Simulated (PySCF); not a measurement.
Ligand series Mo(CO)5L. Isolated molecules, 0 K electronic values unless said otherwise. One relaxed conformer stands for each flexible species; it need not be the lowest. Multiplicities are imposed; where one is given, others were not computed. Strings in code marks are SMILES.

All values below come from PBE-D3(BJ)/def2-TZVP // BP86-D3(BJ)/def2-SVP (PySCF 2.14.0). 

| species | HOMO (eV) | HOMO–LUMO gap (eV) |
|---|---|---|
| L = CNH ([Mo(CO)5(CNH)]) | -5.93 | 3.41 |
| L = C2H4 ([Mo(CO)5(C2H4)]) | -5.88 | 3.21 |
| L = O(CH3)2 | -5.55 | 2.52 |
| L = CNCH3 ([Mo(CO)5(CNCH3)]) | -5.72 | 3.34 |
| ligand removed | -6.22 | 2.00 |
| free ligand NCH | -8.92 | 7.87 |
| free ligand C2H4 (`C=C`) | -6.70 | 5.66 |
| free ligand pyridine (`n1ccccc1`) | -5.90 | 4.04 |
| free ligand CH3CN (`CC#N`) | -8.01 | 7.60 |
| free ligand O(CH3)2 (`O(C)C`) | -5.86 | 6.38 |
| free ligand CNCH3 (`[C-]#[N+]C`) | -7.16 | 6.57 |
| free ligand N(CH3)3 | -4.79 | 5.11 |
